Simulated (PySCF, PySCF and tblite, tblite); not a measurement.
# C5H9N: a path driven as rotation about a bond, and NMR exchange, part 2 of 2

PySCF and tblite. Atoms count from 0. The steps go on from the part before.

## (9) Shieldings, end: revPBE/pcSseg-1

What the job is given:

```
{"job": {"kind": "nmr", "xc": "revPBE", "basis": "pcSseg-1", "pop": false}, "charge": 0, "multiplicity": 1}
C     -1.185916    -1.523954     0.707216
C     -0.630868    -0.393283     0.250315
C     -1.373425     0.911717     0.240594
C      0.776866    -0.426681    -0.265442
C      1.448300     0.900050    -0.512458
N      1.337009    -1.555564    -0.459866
H     -2.210118    -1.539818     1.088744
H     -0.611774    -2.453041     0.696179
H     -0.870988     1.677687     0.853115
H     -1.455995     1.325559    -0.778052
H     -2.391086     0.784003     0.633576
H      2.477124     0.755560    -0.870249
H      1.480602     1.504718     0.408092
H      0.900119     1.493043    -1.260892
H      2.295968    -1.422439    -0.791452
```

What it wrote:

```text
coarse grid: 12072 points
cycle   1  E = -250.4292657291  dE =  4.037e-01  |g| = 6.151e-01  |ddm| = 3.528e+00
cycle   2  E = -250.2522839650  dE =  1.770e-01  |g| = 1.046e+00  |ddm| = 2.238e+00
cycle   3  E = -250.5050371467  dE = -2.528e-01  |g| = 3.083e-01  |ddm| = 1.636e+00
cycle   4  E = -250.5280975212  dE = -2.306e-02  |g| = 3.237e-02  |ddm| = 3.000e-01
cycle   5  E = -250.5283205374  dE = -2.230e-04  |g| = 1.287e-02  |ddm| = 5.815e-02
cycle   6  E = -250.5283439778  dE = -2.344e-05  |g| = 9.021e-03  |ddm| = 2.270e-02
cycle   7  E = -250.5283656205  dE = -2.164e-05  |g| = 2.445e-03  |ddm| = 9.651e-03
cycle   8  E = -250.5283670865  dE = -1.466e-06  |g| = 3.827e-04  |ddm| = 2.302e-03
final grid: 115384 points
cycle   9  E = -250.5661569343  dE = -5.944e-05  |g| = 1.207e-02  |ddm| = 5.193e-02
cycle  10  E = -250.5661181913  dE =  3.874e-05  |g| = 1.717e-02  |ddm| = 3.105e-02
cycle  11  E = -250.5661942791  dE = -7.609e-05  |g| = 2.072e-03  |ddm| = 1.957e-02
cycle  12  E = -250.5661953089  dE = -1.030e-06  |g| = 6.637e-04  |ddm| = 2.508e-03
cycle  13  E = -250.5661954240  dE = -1.151e-07  |g| = 1.249e-04  |ddm| = 7.190e-04
cycle  14  E = -250.5661954257  dE = -1.702e-09  |g| = 9.163e-05  |ddm| = 2.056e-04
cycle  15  E = -250.5661954277  dE = -1.916e-09  |g| = 2.806e-05  |ddm| = 1.064e-04
cycle  16  E = -250.5661954279  dE = -2.020e-10  |g| = 3.223e-06  |ddm| = 2.892e-05
converged SCF energy = -250.5661954279

GIAO shielding tensors (ppm)
atom      isotropic    diamagn.    paramagn.     s11        s22        s33       span
  0 C       57.352     251.503    -194.151    -42.095     64.434    149.717    191.812
  1 C       35.443     259.838    -224.395    -75.678     38.314    143.691    219.370
  2 C      156.358     247.257     -90.899    142.581    149.558    176.937     34.356
  3 C        8.221     252.679    -244.458   -102.130      4.419    122.373    224.503
  4 C      149.421     251.702    -102.280    122.680    146.662    178.922     56.242
  5 N      -76.542     320.818    -397.359   -379.291    -35.469    185.135    564.426
  6 H       26.104      30.374      -4.270     23.263     25.667     29.382      6.119
  7 H       24.498      31.479      -6.981     22.244     23.149     28.100      5.857
  8 H       29.353      30.279      -0.927     25.741     28.674     33.643      7.902
  9 H       29.409      30.077      -0.668     25.990     28.236     34.001      8.012
 10 H       29.440      29.561      -0.121     25.792     28.669     33.858      8.066
 11 H       30.036      30.530      -0.494     27.122     28.962     34.023      6.900
 12 H       29.060      30.929      -1.869     25.448     29.061     32.672      7.224
 13 H       28.968      30.936      -1.967     25.044     29.483     32.378      7.334
 14 H       21.801      32.739     -10.937     12.900     25.458     27.046     14.147
```

Wall time 21 s (1 thread of Intel Xeon Platinum 8488C, shared host); peak memory 0.51 GiB.

Key values: HOMO -5.81 eV, LUMO -1.85 eV; dipole 2.31 D.

## (10) Barriers, rates and exchange

What the job is given:

```
{"job": {"smiles": "C=C(C)C(C)=N", "charge": 0, "mult": 1, "motion": "rotation", "what": "imine", "atoms": [3, 5], "drives": [{"terms": [["t", [1, 3, 5, 14], 0.5], ["t", [4, 3, 5, 14], 0.5]], "by": 180, "n": 12}], "study": "path", "level": {"kind": "nmr", "xc": "revPBE", "basis": "pcSseg-1"}, "fields": [60, 500, 800], "first": 0, "seed": 943, "refine": {"xc": "PBE0", "basis": "def2-SVP"}, "kind": "path"}, "charge": 0, "multiplicity": 1}
C     -1.044250    -1.480329     0.659689
C     -0.549125    -0.362006     0.139178
C     -1.379074     0.875199    -0.024880
C      0.869978    -0.300226    -0.295396
C      1.581313     1.007185    -0.126266
N      1.520039    -1.259919    -0.796630
H     -2.068469    -1.553282     0.985235
H     -0.437440    -2.359479     0.804888
H     -1.019420     1.666256     0.631674
H     -1.324545     1.237456    -1.050741
H     -2.418750     0.670601     0.219229
H      2.628979     0.876040    -0.379718
H      1.493549     1.355584     0.901191
H      1.148553     1.759749    -0.782425
H      0.994248    -2.124841    -0.906940
```

What it wrote:

```text
stationary points (kcal/mol above the start)
  n  kind          group   xTB      DFT    lowest mode
  0  minimum      C1       0.00     0.00      61.8
  1  saddle       C1      22.20    28.27   -1113.2
  2  minimum      C1       0.41     1.03      32.0

GFN2-xTB energies: T/K, barrier G, reaction G (kcal/mol), k forward, k back (1/s)
 150.00    20.33     0.32   7.48e-18   2.19e-17
 200.00    20.29     0.31    2.8e-10   6.07e-10
 250.00    20.24     0.30   1.05e-05   1.91e-05
 298.15    20.19     0.29    0.00983     0.0161
 350.00    20.13     0.29       1.96       2.97
 400.00    20.07     0.28       90.4        129
 500.00    19.94     0.28      2e+04   2.65e+04

PBE0-D3(BJ)/def2-SVP energies: T/K, barrier G, reaction G (kcal/mol), k forward, k back (1/s)
 150.00    25.80     0.40   7.97e-26   3.03e-25
 200.00    25.76     0.39   2.94e-16   7.76e-16
 250.00    25.72     0.38   1.73e-10   3.68e-10
 298.15    25.66     0.37   9.59e-07   1.79e-06
 350.00    25.60     0.37   0.000752    0.00127
 400.00    25.54     0.36     0.0926      0.146
 500.00    25.41     0.36       81.2        116

revPBE/pcSseg-1 + D3(BJ) energies: T/K, barrier G, reaction G (kcal/mol), k forward, k back (1/s)
 150.00    26.40     0.94   1.07e-26   2.51e-25
 200.00    26.36     0.93   6.53e-17   6.74e-16
 250.00    26.31     0.92   5.18e-11   3.29e-10
 298.15    26.26     0.91    3.5e-07   1.63e-06
 350.00    26.20     0.91   0.000319    0.00117
 400.00    26.14     0.90     0.0437      0.136
 500.00    26.01     0.90       44.5        110
```

Barriers by level (kcal/mol; entropies in cal/(mol K)). Zero-point and thermal terms come from xTB in every row. ΔG‡ leaves symmetry out; the rate counts one path; effective ΔG‡, where given, is the barrier that would give that rate by Eyring's equation alone:

```csv
level,ΔE‡,with zero-point,ΔH‡,ΔS‡,ΔG‡ (298 K),ΔE of reaction,k at 298 K (1/s),effective ΔG‡
GFN2-xTB,22.21,20.42,20.58,1.3,20.19,0.41,0.0098,20.19
PBE0-D3(BJ)/def2-SVP,27.68,25.89,26.05,1.3,25.66,0.49,9.6e-07,25.66
revPBE/pcSseg-1 + D3(BJ),28.27,26.49,26.65,1.3,26.26,1.03,3.5e-07,26.26
```

Sites that the driver pairs across this motion, and where their lines would merge (no couplings; faster rotations or exchange between molecules can average them sooner):

```csv
nucleus,sites: shielding (ppm),proton frequency (MHz),spread (Hz),coalescence (K),lines at 298 K
¹³C,C1: 25.2; C1 (end): 35.4,800,2061,578,–
¹³C,C3: 1.6; C3 (end): 8.2,800,1323,567,–
¹H,H7: 25.97; H7 (end): 24.50,800,1180,564,–
¹³C,C0: 63.0; C0 (end): 57.4,800,1143,564,–
¹³C,C4: 154.2; C4 (end): 149.4,800,957,560,–
¹H,H14: 21.51; H14 (end): 21.80,800,230,528,–
¹H,H6: 26.30; H6 (end): 26.10,800,157,520,–
¹⁵N,N5: -77.4; N5 (end): -76.5,800,69,504,–
```

Rows that set an atom against itself at the end compare its shielding in the two forms.

## (11) Outcome

This closing draws on all 2 parts.

| quantity | value |
| --- | --- |
| barrier (revPBE/pcSseg-1 + D3(BJ)) | ΔE‡ 28.3, ΔG‡(298 K) 26.3 kcal/mol |
| barrier (GFN2-xTB) | ΔE‡ 22.2 kcal/mol |
| rate at 298 K | 3.5e-07 s⁻¹ |
| end of the path | 1.0 kcal/mol from the start |

The saddle has a nearly straight angle, C3–N5–H14 (179°), which it lacks at the start: the motion passes through an in-plane inversion or a T-shaped form rather than a plain rotation or pyramidal inversion. The barrier is 28.3 kcal/mol at the DFT level (xTB: 22.2); with thermal terms and the count of paths the DFT value gives a rate of 3.5e-07 s⁻¹ at 298 K. An error of 1.4 kcal/mol changes that rate tenfold. The moving atom is hydrogen and the barrier is narrow, so tunnelling, which is left out, should speed the exchange.
